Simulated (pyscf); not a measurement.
# Substitution at C: H₃C–Ga(CH₃)–OH + methyl (CH₃•) → ethane (H₃C–CH₃) + [H₃C–Ga–OH]•

Gas phase, doublet surface, charge 0. Bonds broken: C1–Ga2. Bonds formed: C1–C12. Structures and frequencies: ωB97X-D3(BJ)/def2-SVP in PySCF.

Transition state (Å):

```xyz
15

C      0.2833     1.1829    -0.0994
Ga    -1.8660     0.5838     0.1332
C     -2.5702    -1.2315    -0.2223
O     -2.8646     1.4564     1.3622
H      0.4243     0.5364     0.7733
H      0.1204     2.2510     0.0346
H      0.3907     0.7659    -1.0996
H     -1.7703    -1.9539    -0.4470
H     -3.2504    -1.1969    -1.0893
H     -3.1450    -1.5810     0.6498
H     -2.6028     2.3620     1.5575
C      2.3228     1.4997    -0.0208
H      2.5126     1.9543     0.9594
H      2.7797     0.5092    -0.1373
H      2.5295     2.1748    -0.8602
```

One imaginary mode, 1133i cm⁻¹; descent along it reached the two sides named.

```
bond    change  reactant side (Å)  saddle  product side
------  ------  -----------------  ------  ------------
C1–Ga2  breaks              1.965   2.243           3.3
C1–C12   forms                3.9   2.065         1.528
```

Electronic energies relative to the separated reactants (eV):

```json
[
 {"level": "ωB97X-D3(BJ)/def2-TZVP", "barrier": "1.43", "reaction energy": "-0.77", "reverse barrier": "2.20"},
 {"level": "PBE/def2-TZVP", "barrier": "0.89", "reaction energy": "-0.98", "reverse barrier": "1.87"},
 {"level": "r²SCAN/def2-TZVP", "barrier": "1.13", "reaction energy": "-0.76", "reverse barrier": "1.89"},
 {"level": "B3LYP-D3(BJ)/def2-TZVP", "barrier": "1.14", "reaction energy": "-0.89", "reverse barrier": "2.03"},
 {"level": "PBE0-D3(BJ)/def2-TZVP", "barrier": "1.16", "reaction energy": "-0.88", "reverse barrier": "2.04"},
 {"level": "M06-2X/def2-TZVP", "barrier": "1.27", "reaction energy": "-0.91", "reverse barrier": "2.18"},
 {"level": "ωB97M-D3(BJ)/def2-TZVP", "barrier": "1.37", "reaction energy": "-0.88", "reverse barrier": "2.25"},
 {"level": "HF/def2-TZVP", "barrier": "2.15", "reaction energy": "-0.60", "reverse barrier": "2.75"}
]
```

With ωB97M-D3(BJ)/def2-TZVP energies and thermal terms (ideal gas, 1 atm, RRHO with modes under 100 cm⁻¹ raised to 100, one conformer, R ln 2 added for [H₃C–Ga–OH]• alone, counted as chiral; its softest mode is 12i cm⁻¹, so this term is doubtful and the reaction ΔG may be too negative by RT ln 2; the saddle, with its pyramidal Ga, is chiral too but got no such term, so ΔG‡ is too high by RT ln 2), in eV:

```json
[
 {"T (K)": "298", "ΔH‡": "1.45", "ΔG‡": "1.87", "ΔH": "-0.71", "ΔG": "-0.70"},
 {"T (K)": "600", "ΔH‡": "1.45", "ΔG‡": "2.30", "ΔH": "-0.77", "ΔG": "-0.66"},
 {"T (K)": "900", "ΔH‡": "1.47", "ΔG‡": "2.72", "ΔH": "-0.81", "ΔG": "-0.59"},
 {"T (K)": "1200", "ΔH‡": "1.49", "ΔG‡": "3.13", "ΔH": "-0.83", "ΔG": "-0.51"}
]
```

This is the saddle that the search found; another between the same sides may lie lower. The angle at the attacked C is 169°. Elements up to Kr have no core potential and no relativistic terms here.
